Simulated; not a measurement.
1T (CdI2-type) TaSe2 (undistorted form, which takes a superstructure on cooling), treated with PBE-D4 (plane waves, PAW).

Numerical settings: plane-wave cutoff 500 eV, scalar-relativistic PAW data made under PBE.

Computed at the level's own relaxed cell.

Q: Give the computed equilibrium volume per atom, equilibrium lattice constant a and lattice parameter c.

A: 
* **equilibrium volume per atom**: 21.45 Å³/atom
* **equilibrium lattice constant a**: 3.452 Å
* **lattice parameter c**: 6.234 Å

Note: the relaxation could not lower the start's symmetry, so the cell can be a saddle point above a distorted one.

Spin–orbit coupling is not included.

The computed numbers hold no vibrational or temperature effects.
